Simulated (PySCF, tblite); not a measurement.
formic acid and hydrogen selenide

A gas-phase complex of formic acid and hydrogen selenide; neutral, singlet. The structure comes from a short search (6 tight-binding starts) and was optimised by PBE0-D3(BJ)/def2-SVPD; another way of binding may lie lower.

This structure isn't a minimum: the optimisation stopped short of the minimum along a soft mode, which is imaginary here (56i cm⁻¹ by PBE0-D3(BJ)/def2-SVPD), and forces of up to 0.013 eV/Å are left. All values below rest on it.

Parts: 1 = formic acid (O=CO), atoms 1–5; 2 = hydrogen selenide ([SeH2]), atoms 6–8.

Coordinates in Å:
```
O1      0.782   -0.176    0.200
C2     -0.519   -0.169   -0.049
O3     -1.234    0.796    0.002
H4      1.070    0.735    0.431
H5     -0.868   -1.185   -0.317
Se6     1.438    3.090    0.965
H7      0.167    2.935    1.689
H8      0.714    3.356   -0.287
```

```
 contact  kind (by geometry)  distance (Å)  angle (°)
H4···Se6       hydrogen bond         2.442        172
```

Interaction energies are complex less parts, with the parts frozen as they stand in it; counterpoise-corrected, in kcal/mol (PySCF).

**Question.** How strongly do the parts interact, level by level?

**Answer.** 
```json
{"level": "wB97M-D3(BJ)/def2-TZVPD", "interaction": "-4.76", "superposition error removed": "-0.19"}
{"level": "PBE0-D3(BJ)/def2-TZVPD", "interaction": "-5.64", "superposition error removed": "-0.16"}
```

**Question.** What holds them together? Decompose the wB97M-D3(BJ)/def2-TZVPD energy: frozen parts, their antisymmetrised product, then relaxation.

**Answer.** electrostatic -8.1, Pauli repulsion +9.4, orbital relaxation -4.8, dispersion correction -1.4 kcal/mol, which sum to the value before the counterpoise correction; the Pauli term holds the exchange-correlation of the frozen density too. Of the attraction, 56 % is electrostatic, 34 % is orbital relaxation, 10 % is dispersion correction.

The parts were also relaxed and run alone, at the levels used for the complex: shieldings by PBE0/pcSseg-2.

Values alone: O1–H4 bond (Å): 0.969; shielding of H4 (ppm): 25.32; shielding of Se6 (ppm): 2111.9; shielding of O1 (ppm): 117.8.

**Question.** How do these values change when the complex forms?

**Answer.** 
| property | alone | in the complex | change |
| --- | --- | --- | --- |
| O1–H4 bond (Å) | 0.969 | 0.983 | +0.014 |
| shielding of H4 (ppm) | 25.32 | 21.62 | -3.70 |
| shielding of Se6 (ppm) | 2111.9 | 2057.6 | -54.2 |
| shielding of O1 (ppm) | 117.8 | 99.9 | -18.0 |

Shieldings and excitations lack spin-orbit coupling, which matters at and next to atoms heavier than Zn.

The 4 runs behind this took 8.6 min in all, one thread each of Arm Neoverse V2 on a shared host, launched as `OMP_NUM_THREADS=1 python cluster_run.py task.json out`.
